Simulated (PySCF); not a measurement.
Compound: C₄H₇F₂ (doublet state).
Z-matrix (Å and degrees, GFN2-xTB geometry), rows numbered from 1:
```
C 
C   1  1.5423
C   2  1.5282  1  110.83
C   2  1.4878  1  110.43  3  -122.21
F   4  1.3421  2  118.61  1    65.55
F   4  1.3435  2  118.04  1   -69.51
H   1  1.0872  2  109.48  3   -59.94
H   1  1.0874  2  110.54  3  -179.80
H   1  1.0875  2  110.16  3    59.76
H   2  1.0950  1  108.77  3   120.96
H   3  1.0875  2  110.23  1   -61.91
H   3  1.0865  2  109.95  1    57.83
H   3  1.0870  2  110.66  1   178.01
```

The hyperfine couplings belong to this conformer and change with its torsions.

Identity: `CC(C)[C](F)F` [radical].

Level of theory: PySCF, UKS B3LYP, pcH-1 on C F H, non-relativistic, mean-field spin-orbit, GIAO. Isolated species at its GFN2-xTB geometry (one conformer only). A GFN2-xTB geometry isn't a minimum of the functional, and hyperfine couplings can be far from their values at a DFT geometry. Stability of the SCF solution: not tested.

**Question.** The isotropic 13C couplings, averaged over equivalent nuclei, are +360.2, +25.9, +21.1 MHz. Assign them to C1/C3; C2; C4.

**Answer.** 
| site | a_iso (MHz) | ρ(0) (bohr⁻³) | position | distance from C4 (Å) | spin population | largest \|T\| (MHz) |
| --- | --- | --- | --- | --- | --- | --- |
| C1/C3 | +25.9 | +0.0231 | 2 bonds from C4 | 2.48 | +0.03 | 6.7 |
| C2 | +21.1 | +0.0187 | 1 bond from C4 | 1.49 | -0.03 | 9.3 |
| C4 | +360.2 | +0.3204 | largest spin population | 0.00 | +0.86 | 163.0 |

**Question.** The isotropic 1H couplings, averaged over equivalent nuclei, are +10.1, +0.7 MHz. Assign them to H7 (×6); H10.

**Answer.** 
```csv
site,a_iso (MHz),ρ(0) (bohr⁻³),position,distance from C4 (Å),bound to,spin population there,largest |T| (MHz)
H7 (×6),+0.7,+0.0002,"γ, 3 bonds from C4",2.96,C1/C3,+0.03,5.6
H10,+10.1,+0.0023,"β, 2 bonds from C4",2.09,C2,-0.03,12.3
```

ρ(0) is the spin density at the nucleus and T the dipolar tensor; entries for several nuclei are means. The largest Mulliken spin population is on C4 (+0.86). The angles at C4 add up to 345.5°, so it is pyramidal.

Class means assume fast exchange of nuclei equivalent by connectivity; if that motion is slow, each nucleus keeps its own coupling. The six 1H nuclei of mean +0.7 MHz run from -3.7 to 14.8 MHz in the frozen geometry. The 13C value of +25.9 MHz is a mean of couplings from 12.1 to 39.8 MHz in this one geometry, not an average over conformers.

Hardware: Arm Neoverse V1, one thread (shared host). Cost: 36 s wall (grids of density and orbitals included), 0.86 GiB resident at most.
